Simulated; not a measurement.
Input file:

```yaml
crystal:
  periodic: [false, false, false]
  atoms:
    - {symbol: B, position_ang: [0.000000, 0.000000, 2.133546]}
    - {symbol: N, position_ang: [0.000000, 0.000000, -0.570454]}
    - {symbol: H, position_ang: [0.000000, 0.000000, -1.563093]}
basis:
  gaussian: {orbitals: 6-31G}
magnetization: {spin_polarized: true, initial_magnetization: 1}
hamiltonian: {xc: {name: PBE}}
correlation: {method: rpa, electrons: outside_noble_gas}
```

```sh
$ dft run in.yaml --threads 1 --pin off --events-out ev --progress --plain --max-ram 2393MiB
```

Output:

```
290 factors; integrals over basis functions are off by at most 3.7e-4 eV
mean field evaluation 1: about -2159.8472 eV, gradient 3.7e1 eV
mean field evaluation 2: about -2159.8447 eV, gradient 3.7e1 eV
mean field evaluation 4: about -2084.8240 eV, gradient 9.1e1 eV
mean field evaluation 8: about -2123.6371 eV, gradient 7.2e1 eV
mean field evaluation 16: about -2170.1498 eV, gradient 1.2e-4 eV
mean field evaluation 32: about -2170.1240 eV, gradient 1.5e0 eV
mean field evaluation 64: about -2169.0179 eV, gradient 1.7e-2 eV
mean field evaluation 96: about -2169.6532 eV, gradient 4.1e-1 eV
mean field evaluation 128: about -2168.8999 eV, gradient 4.8e0 eV
mean field evaluation 160: about -2084.3503 eV, gradient 5.6e1 eV
mean field -2170.14984228 eV, -79.7515357233 hartree, gradient 1.5e-6 eV, S^2 1.418908; 12 other end points of the search recorded, 0 dependent functions left out
2 core orbitals not correlated: weight in the atoms' cores, before any rotation towards them, 1.000 or more for the frozen orbitals, at most 0.000 for the correlated occupied ones
reference -2160.74964313 eV, -79.4060847765 hartree; 5, 4 occupied and 13, 14 virtual orbitals, 290 factors
Total energy: -2167.76628844 eV, -79.6639417353 hartree
```

Ran on 1 thread of Arm Neoverse V2, shared host: 2.3 s wall, 0.15 GiB peak host memory.
